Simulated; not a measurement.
Starting geometry of a relaxation: [hydrogen cyanide]+ (intended: bonds C1–N2, C1–H3), every atom displaced at random, sigma 0.10 A.

```xyz
3

C     -0.1518    -0.0313     0.1065
N      1.2719     0.0871    -0.1174
H     -1.1201    -0.0558     0.0109
```
Charge +1, spin multiplicity 2.

**Question.** Does this structure survive relaxation with Hartree-Fock/def2-TZVP, unrestricted, and what comes out?

**Answer.** After 10 energy evaluations the energy has fallen by 38.3 kcal/mol and the intended bonds are there. The end point (C∞v): minimum.

Final geometry:
```xyz
3

C     -0.0323    -0.0019     0.0015
N      1.1442     0.0668    -0.0545
H     -1.1119    -0.0649     0.0530
```

Another start of this set ends 18.9 kcal/mol lower at this level (bonds 1 C–N, 1 H–N; C∞v; spin-contaminated, <S²> = 1.00). At the HCN+ end point shown above, <S²> = 0.76. This linear HCN+ structure has bending modes that are not degenerate, as happens for one component of a Π or Δ state; one real determinant describes such a state only in part. The multiplicity was held at 2; other spin states were not compared, and one may lie lower. Bonds are judged by distance (1.2 times the sum of covalent radii, 1.32 for bridging hydrogen, 1.5 where pieces are held stiffly; atoms across a flat four-ring of two O, N, S or halogen bridges, and doubly bridged s-block atoms, are not joined).
